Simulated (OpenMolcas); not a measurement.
**Si3H8 (trisilane): a chain of runs**

Aim: the energy (HF/ANO-R0), then the energy (CASSCF(2,2)/ANO-R1), then an energy scan (CASPT2(2,2)/ANO-R1), then an energy scan (SC-NEVPT2(2,2)/ANO-R1), then the energy along one coordinate (MC-PDFT[tPBE](2,2)/ANO-R1) of Si3H8 (trisilane). 

Program for the calculation: OpenMolcas 26.06.

## 1. The system as given

Si3H8: 11 atoms, total charge 0, spin state singlet. SMILES: `[SiH3][SiH2][SiH3]`. The shape is that of a PBE0-D4/def2-TZVP optimisation.

Bond lengths: Si1–Si2 2.338 Å, Si2–Si3 2.338 Å, Si1–H4 1.488 Å, Si1–H5 1.488 Å, Si1–H6 1.488 Å, Si2–H7 1.490 Å, Si2–H8 1.490 Å, Si3–H9 1.488 Å, Si3–H10 1.488 Å, Si3–H11 1.488 Å. Some angles: Si1–Si2–Si3 110.4°, Si1–Si2–H7 109.6°, Si1–Si2–H8 109.6°, Si3–Si2–H7 109.6°, Si3–Si2–H8 109.6°, Si2–Si1–H4 111.2°, Si2–Si1–H5 109.8°, Si2–Si1–H6 109.8°, Si2–Si3–H9 109.8°, Si2–Si3–H10 109.8°.

## 2. A single-point energy at HF/ANO-R0 (sfX2C) (run 1)

input.xyz reads:

```xyz
11

Si    -1.292570     1.366730    -0.525270
Si    -0.462570    -0.807300    -0.296320
Si     1.631930    -0.774400     0.742750
H     -2.625850     1.367720    -1.185120
H     -0.354030     2.180440    -1.344070
H     -1.422540     2.000090     0.814640
H     -0.343400    -1.440160    -1.640160
H     -1.410380    -1.620800     0.516390
H      1.515950    -0.154940     2.090430
H      2.583820     0.031780    -0.068050
H      2.179610    -2.149160     0.894770
```

step1.inp reads:

```
&gateway
coord
input.xyz
basis
ANO-R0
group
NoSym
&seward
&scf
prorbitals
0
&localisation
occupied
freeze
pipek-mezey
&localisation
fileorb
$Project.LocOrb
virtual
pipek-mezey
```

On the command line:

```bash
$ export MOLCAS_MEM=1860
$ pymolcas step1.inp > step1.log
```

What it wrote:

```text
--- Start Module: gateway ---
[...]
--- Stop Module: gateway /rc=_RC_ALL_IS_WELL_ ---
[...]
      Basis functions           35
[...]
       Convergence after   8 Iterations
[...]
::    Total SCF energy                               -872.4462643920
[...]
      Total spin, S                                     0.0000000000
[...]
      Total electronic charge=   50.000000
      Total            charge=   -0.000000
[...]
      Dipole Moment (debye):
      Origin of the operator (angstrom)=   -0.0361   -0.0630   -0.0231
                   X= -1.5089E-01               Y= -2.6309E-01               Z= -9.6244E-02           Total=  3.1819E-01
      Quadrupole Moment (debye*angstrom):
[...]
--- Start Module: localisation ---
[...]
--- Stop Module: localisation /rc=_RC_ALL_IS_WELL_ ---
--- Start Module: localisation ---
[...]
--- Stop Module: localisation /rc=_RC_ALL_IS_WELL_ ---
[...]
```

It took 4.8 s on 1 thread of Intel Xeon Platinum 8259CL at 2.50GHz (Skylake/Cascade Lake), shared host; peak memory 0.38 GiB.

## 3. A single-point energy at CASSCF(2,2)/ANO-R1 (sfX2C, RICD fitting) (run 2)

input.xyz is that of step 2.

step2.input reads:

```
&GATEWAY
COORD
input.xyz
BASIS
ANO-R0
GROUP
NoSym
&SEWARD
&RASSCF
FILEORB
$CurrDir/step1.LocOrb
ALTER
1
1 20 25
SPIN
1
NACTEL
2 0 0
INACTIVE
24
RAS2
2
ORBLISTING
Nothing
>>> COPY $Project.RunFile RUNFIL1
>>> COPY $Project.RasOrb INPORB
&GATEWAY
COORD
input.xyz
BASIS
ANO-R1
GROUP
NoSym
RICD
&SEWARD
>>> COPY $Project.RunFile RUNFIL2
&EXPBAS
&RASSCF
FILEORB
$Project.ExpOrb
SPIN
1
NACTEL
2 0 0
INACTIVE
24
RAS2
2
ORBLISTING
Nothing
```

On the command line:

```bash
$ export MOLCAS_MEM=1860
$ pymolcas step2.input > step2.log
```

What it wrote:

```text
--- Start Module: gateway ---
[...]
--- Stop Module: gateway /rc=_RC_ALL_IS_WELL_ ---
[...]
      Basis functions           35
[...]
      Number of active orbitals                  2
[...]
      Spin quantum number                      0.0
[...]
      Active orbitals                            2
[...]
      Number of CSFs                             3
[...]
      Number of root(s) required                 1
[...]
      Convergence after 11 iterations
[...]
      printout of CI-coefficients larger than  0.05 for root  1
      energy=    -872.453693
      conf/sym  11     Coeff  Weight
             1  20   0.99566 0.99135
             3  02  -0.09302 0.00865
      Natural orbitals and occupation numbers for root  1
      sym 1:   1.982693   0.017307
      ************************************************************************************************************************
      *                                                    Final results                                                     *
[...]
::    RASSCF root number  1 Total energy:   -872.45369318
[...]
      Basis functions           94
[...]
--- Start Module: expbas ---
[...]
--- Stop Module: expbas /rc=_RC_ALL_IS_WELL_ ---
--- Start Module: rasscf ---
[...]
      Convergence after 15 iterations
[...]
      Natural orbitals and occupation numbers for root  1
      sym 1:   1.981046   0.018954
      ************************************************************************************************************************
      *                                                    Final results                                                     *
[...]
::    RASSCF root number  1 Total energy:   -873.29325448
[...]
      Total electronic charge=   50.000000
      Total            charge=   -0.000000
[...]
      Dipole Moment (debye):
      Origin of the operator (angstrom)=   -0.0361   -0.0630   -0.0231
                   X= -1.3050E-01               Y= -6.9109E-02               Z= -7.0256E-02           Total=  1.6353E-01
      Quadrupole Moment (debye*angstrom):
[...]
--- Stop Module: rasscf /rc=_RC_ALL_IS_WELL_ ---
[...]
```

Wall time 17 s (1 thread of Intel Xeon Platinum 8259CL at 2.50GHz (Skylake/Cascade Lake), shared host); peak memory 0.38 GiB.

## 4. An energy scan at CASPT2(2,2)/ANO-R1 (sfX2C, RICD fitting, ipea shift 0.25 Eh, pt2 variant SS) (run 3)

step3.inp reads:

```
>>> COPY $CurrDir/step2.RasOrb $Project.RasOrb
>>> ForEach K in (1, 2, 3, 4, 5, 6, 7, 8, 9)

&GATEWAY
 Coord = $CurrDir/point$K.xyz
 Basis = ANO-R1
 Group = NoSym
 RICD

&SEWARD

&RASSCF
 FileOrb = $Project.RasOrb
 Spin = 1
 Nactel = 2 0 0
 Inactive = 24
 Ras2 = 2
 OrbListing = Nothing

&CASPT2
 Imaginary = 0.2
 Frozen = 15
>>> EndDo
```

On the command line:

```bash
$ export MOLCAS_MEM=1860
$ pymolcas step3.inp > step3.log
```

What it wrote:

```text
[...]
      Basis functions           94
[...]
      Number of active orbitals                  2
[...]
      Spin quantum number                      0.0
[...]
      Active orbitals                            2
[...]
      Number of CSFs                             3
[...]
      Number of root(s) required                 1
[...]
      Convergence after 11 iterations
[...]
      Natural orbitals and occupation numbers for root  1
      sym 1:   1.986630   0.013370
      ************************************************************************************************************************
      *                                                    Final results                                                     *
[...]
::    RASSCF root number  1 Total energy:   -873.28291195
[...]
::    CASPT2 Root  1     Total energy:   -873.58065918
[...]
      Convergence after 11 iterations
[...]
      Natural orbitals and occupation numbers for root  1
      sym 1:   1.981029   0.018971
      ************************************************************************************************************************
      *                                                    Final results                                                     *
[...]
      Convergence after 10 iterations
[...]
      Natural orbitals and occupation numbers for root  1
      sym 1:   1.809168   0.190832
      ************************************************************************************************************************
      *                                                    Final results                                                     *
[...]
      Convergence after  9 iterations
[...]
      Natural orbitals and occupation numbers for root  1
      sym 1:   1.619198   0.380802
      ************************************************************************************************************************
      *                                                    Final results                                                     *
[...]
      Convergence after 10 iterations
[...]
      Natural orbitals and occupation numbers for root  1
      sym 1:   1.345200   0.654800
      ************************************************************************************************************************
      *                                                    Final results                                                     *
[...]
::    RASSCF root number  1 Total energy:   -873.16237981
[...]
::    CASPT2 Root  1     Total energy:   -873.45090041
[...]
      Convergence after  9 iterations
[...]
::    RASSCF root number  1 Total energy:   -873.15798233
[...]
::    CASPT2 Root  1     Total energy:   -873.44595650
[...]
```

Run time: 1.7 min. Hardware: 1 thread of Intel Xeon Platinum 8259CL at 2.50GHz (Skylake/Cascade Lake), shared host; peak memory 0.087 GiB.

The scan, from its lowest point:

```csv
H4–Si1 (Å),energy (kJ/mol)
1.339,24.3
1.488,0.0
1.636,14.9
1.860,70.7
2.157,159.2
2.529,253.5
2.975,325.0
3.570,364.9
4.463,377.9
```

## 5. The energy along one coordinate at SC-NEVPT2(2,2)/ANO-R1 (sfX2C, RICD fitting, pt2 variant SC-NEVPT2) (run 4)

step4.input reads:

```
* H8Si3 NEVPT2
>>> COPY $CurrDir/step2.RasOrb $Project.RasOrb
>>> ForEach K in (1, 2, 3, 4, 5, 6, 7, 8, 9)
&GATEWAY
Coord = $CurrDir/point$K.xyz
Basis = ANO-R1
Group = NoSym
RICD
&SEWARD
&RASSCF
FileOrb = $Project.RasOrb
Spin = 1
Nactel = 2 0 0
Inactive = 24
Ras2 = 2
OrbListing = Nothing
&CASPT2
SC-NEVPT2
Frozen = 15
>>> EndDo
```

On the command line:

```bash
$ export MOLCAS_MEM=1860
$ pymolcas step4.input > step4.log
```

What it wrote:

```text
[...]
      Basis functions           94
[...]
      Number of active orbitals                  2
[...]
      Spin quantum number                      0.0
[...]
      Active orbitals                            2
[...]
      Number of CSFs                             3
[...]
      Number of root(s) required                 1
[...]
      Convergence after 11 iterations
[...]
      printout of CI-coefficients larger than  0.05 for root  1
      energy=    -873.282912
      conf/sym  11     Coeff  Weight
             1  20   0.99665 0.99331
             3  02  -0.08176 0.00669
      Natural orbitals and occupation numbers for root  1
      sym 1:   1.986630   0.013370
      ************************************************************************************************************************
      *                                                    Final results                                                     *
[...]
::    RASSCF root number  1 Total energy:   -873.28291195
[...]
      E2 (Variational):          -0.2926126283
[...]
::    SC-NEVPT2 Root  1     Total energy:   -873.57549730
[...]
      Convergence after 11 iterations
[...]
      Natural orbitals and occupation numbers for root  1
      sym 1:   1.981029   0.018971
      ************************************************************************************************************************
      *                                                    Final results                                                     *
[...]
      Convergence after 10 iterations
[...]
      Natural orbitals and occupation numbers for root  1
      sym 1:   1.809168   0.190832
      ************************************************************************************************************************
      *                                                    Final results                                                     *
[...]
      Convergence after  9 iterations
[...]
      Natural orbitals and occupation numbers for root  1
      sym 1:   1.619198   0.380802
      ************************************************************************************************************************
      *                                                    Final results                                                     *
[...]
      Convergence after 10 iterations
[...]
::    RASSCF root number  1 Total energy:   -873.16237981
[...]
::    SC-NEVPT2 Root  1     Total energy:   -873.44949099
[...]
      Convergence after  9 iterations
[...]
::    RASSCF root number  1 Total energy:   -873.15798233
[...]
      E2 (Variational):          -0.2868385731
[...]
      Reference weight:           0.87580
[...]
::    SC-NEVPT2 Root  1     Total energy:   -873.44482090
[...]
```

Run time: 99 s. Hardware: 1 thread of Intel Xeon Platinum 8259CL at 2.50GHz (Skylake/Cascade Lake), shared host; peak memory 0.087 GiB.

The scan, from its lowest point:

```csv
H4–Si1 (Å),energy (kJ/mol)
1.339,25.9
1.488,0.0
1.636,13.6
1.860,67.8
2.157,154.8
2.529,247.8
2.975,318.1
3.570,356.7
4.463,369.0
```

## 6. An energy scan at MC-PDFT[tPBE](2,2)/ANO-R1 (sfX2C, RICD fitting) (run 5)

step5.input reads:

```
* H8Si3 MC-PDFT
>>> COPY $CurrDir/step2.RasOrb $Project.RasOrb
>>> ForEach K in (1, 2, 3, 4, 5, 6, 7, 8, 9)
&GATEWAY
COORD
$CurrDir/point$K.xyz
BASIS
ANO-R1
GROUP
NoSym
RICD
&SEWARD
&RASSCF
FILEORB
$Project.RasOrb
SPIN
1
NACTEL
2 0 0
INACTIVE
24
RAS2
2
ORBLISTING
Nothing
&MCPDFT
KSDFT
T:PBE
>>> EndDo
```

On the command line:

```bash
$ export MOLCAS_MEM=1860
$ pymolcas step5.input > step5.log
```

What it wrote:

```text
--- Start Module: gateway ---
[...]
      Basis functions           94
[...]
      Number of active orbitals                  2
[...]
      Spin quantum number                      0.0
[...]
      Active orbitals                            2
[...]
      Number of CSFs                             3
[...]
      Number of root(s) required                 1
[...]
      Convergence after 11 iterations
[...]
      printout of CI-coefficients larger than  0.05 for root  1
      energy=    -873.282912
      conf/sym  11     Coeff  Weight
             1  20   0.99665 0.99331
             3  02  -0.08176 0.00669
      Natural orbitals and occupation numbers for root  1
      sym 1:   1.986630   0.013370
      ************************************************************************************************************************
      *                                                    Final results                                                     *
[...]
::    RASSCF root number  1 Total energy:   -873.28291195
[...]
::    MCPDFT root number  1 Total energy:   -874.61925671
[...]
      Convergence after 11 iterations
[...]
      Natural orbitals and occupation numbers for root  1
      sym 1:   1.981029   0.018971
      ************************************************************************************************************************
      *                                                    Final results                                                     *
[...]
      Convergence after 10 iterations
[...]
      Natural orbitals and occupation numbers for root  1
      sym 1:   1.809168   0.190832
      ************************************************************************************************************************
      *                                                    Final results                                                     *
[...]
      Convergence after  9 iterations
[...]
      Natural orbitals and occupation numbers for root  1
      sym 1:   1.619198   0.380802
      ************************************************************************************************************************
      *                                                    Final results                                                     *
[...]
      Convergence after 10 iterations
[...]
::    RASSCF root number  1 Total energy:   -873.16237981
[...]
::    MCPDFT root number  1 Total energy:   -874.48638308
[...]
      Convergence after  9 iterations
[...]
::    RASSCF root number  1 Total energy:   -873.15798233
[...]
      Total electronic charge=   50.000000
      Total            charge=   -0.000000
[...]
::    MCPDFT root number  1 Total energy:   -874.48206291
[...]
```

It took 1.9 min on 1 thread of Intel Xeon Platinum 8259CL at 2.50GHz (Skylake/Cascade Lake), shared host; peak memory 0.087 GiB.

The scan, from its lowest point:

```csv
H4–Si1 (Å),energy (kJ/mol)
1.339,26.2
1.488,0.0
1.636,13.0
1.860,66.6
2.157,154.5
2.529,252.2
2.975,330.6
3.570,375.1
4.463,386.4
```

## 7. What came out

| quantity | value |
| --- | --- |
| run 1, HF/ANO-R0: total energy | -872.44626 Eh |
| run 1, HF/ANO-R0: dipole moment | 0.32 D |
| run 1, HF/ANO-R0: HOMO energy | -12.85 eV |
| run 1, HF/ANO-R0: LUMO energy | 1.74 eV |
| run 1, HF/ANO-R0: HOMO–LUMO gap | 14.60 eV |
| run 2, CASSCF(2,2)/ANO-R1: total energy | -873.29325 Eh |
| run 2, CASSCF(2,2)/ANO-R1: dipole moment (CASSCF density) | 0.16 D |
| run 3, CASPT2(2,2)/ANO-R1: lowest energy of the scan | -873.58990 Eh |
| run 4, SC-NEVPT2(2,2)/ANO-R1: lowest energy of the scan | -873.58536 Eh |
| run 5, MC-PDFT[tPBE](2,2)/ANO-R1: lowest energy of the scan | -874.62925 Eh |

Mulliken charges (run 2, CASSCF(2,2)/ANO-R1) run from -0.13 on Si1 to +0.06 on H4.
